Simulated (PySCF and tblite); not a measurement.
Results of a calculation; reference values are marked as such.
C5H11N, numbered as in [CH3:1][CH2:2]/[CH:3]=[N:4]/[CH2:5][CH3:6].

Conformers came from 90 starts (ETKDG and KDG, MMFF94s, GFN2-xTB); geometries are GFN2-xTB. Weights use B3LYP-D3(BJ)/def2-SVP (IEF-PCM, acetonitrile) energies plus GFN2-xTB zero-point and thermal terms (modes under about 100 cm⁻¹ blended into free rotors). Symmetry numbers and mirror images are counted. Conformers within 2.5 kcal/mol (GFN2-xTB free energy) were kept, 5 at most. Couplings: B3LYP/6-31G* with pcJ-1 on H (gas phase; spin-dipole term only for pairs with B, N, F, Si or P). Couplings are for ¹H. H–H couplings come out 0.1 to 0.9 Hz lower than with pcJ-1 on all atoms. Codes: tblite and PySCF.

Torsions listed: C1–C2–C3–N4, C3–N4–C5–C6. Of a mirror pair one member is shown.

| conformer | shape | weight % |
| --- | --- | --- |
| 1 | -1°, -121° | 80.6 |
| 2 | -124°, -121° | 19.4 |

Task: Give the couplings in each conformer and the averages at 298.15 K (pairs that fast motion interchanges averaged).

Result: 
```csv
coupling,pairs,1,2,average (Hz)
"²J(H1,H1)",3,-13.6,-13.8,-13.6
"³J(H1,H2)",6,7.0,7.8,7.2
"²J(H2,H2)",1,-20.3,-13.8,-19.0
"³J(H2,H3)",2,2.5,5.2,3.1
"²J(H5,H5)",1,-10.5,-10.5,-10.5
"³J(H5,H6)",6,7.2,7.2,7.2
"²J(H6,H6)",3,-13.5,-13.5,-13.5
```

Run time: the run behind this (17 atoms in its input) took 93 s of wall time on one thread of Arm Neoverse V1. The host was shared, so the time is rough.
